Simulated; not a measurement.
Input for the program: R-r2SCAN/def2-TZVPPD on CH3F (SMILES CF) with ghost functions, monomers drawn apart or pushed together. Files ending in .json are basis or fitting sets from the Basis Set Exchange.

Input:
```yaml
crystal:
  periodic: [false, false, false]
  atoms:
    - {symbol: C, position_ang: [-0.54141864, -0.18690799, -0.15051109]}
    - {symbol: F, position_ang: [-0.44071388, 1.03880306, 0.51341912]}
    - {symbol: H, position_ang: [-0.57961257, -0.98034120, 0.59481929]}
    - {symbol: H, position_ang: [-1.45219744, -0.17877317, -0.74912557]}
    - {symbol: H, position_ang: [0.33353868, -0.30306221, -0.79000988]}
basis:
  gaussian:
    orbitals: def2-TZVPPD.json
    ghost_atoms:
      - {symbol: C, position_ang: [-0.34760727, -0.05236463, 5.37481239]}
      - {symbol: O, position_ang: [-0.43020017, -1.24901332, 5.31369992]}
      - {symbol: H, position_ang: [-1.24118383, 0.59538683, 5.43833255]}
      - {symbol: H, position_ang: [0.62688306, 0.46963443, 5.37509971]}
hamiltonian:
  xc: {name: r2SCAN}
scf: {lower_state_search: off}
```

Program output:

```
WARN dft: RAYON_NUM_THREADS=1 ignored (pool sized by the plan → 1); use --threads N
Functional definition: r2SCAN
these checks for a lower state are left out or cut short: stability, starts, cluster_reference, orbital_swaps, neighbouring_geometries, increment
integrals: 0.10 GiB planned
990 factors; their error is unknown
mean field: 0.88 GiB planned
mean field evaluation 1: about -3799.4061 eV, gradient 3.7e1 eV
mean field evaluation 2: about -3798.6002 eV, gradient 4.2e1 eV
mean field evaluation 4: about -3802.3523 eV, gradient 2.3e0 eV
mean field evaluation 8: about -3802.3434 eV, gradient 4.6e-2 eV
mean field -3802.34340278 eV, -139.7335427313 hartree, gradient 3.9e-6 eV, S^2 0.000000; 0 other end points of the search recorded, 0 dependent functions left out
reference -3802.34341532 eV, -139.7335431921 hartree; 9, 9 occupied and 230, 230 virtual orbitals, 990 factors
Total energy: -3802.34341532 eV, -139.7335431921 hartree
Checks for a lower state left out: stability, starts, cluster_reference, orbital_swaps, neighbouring_geometries, increment
```

The calculation finished and met its thresholds.

Cost: around 2.1 core-seconds (rough).
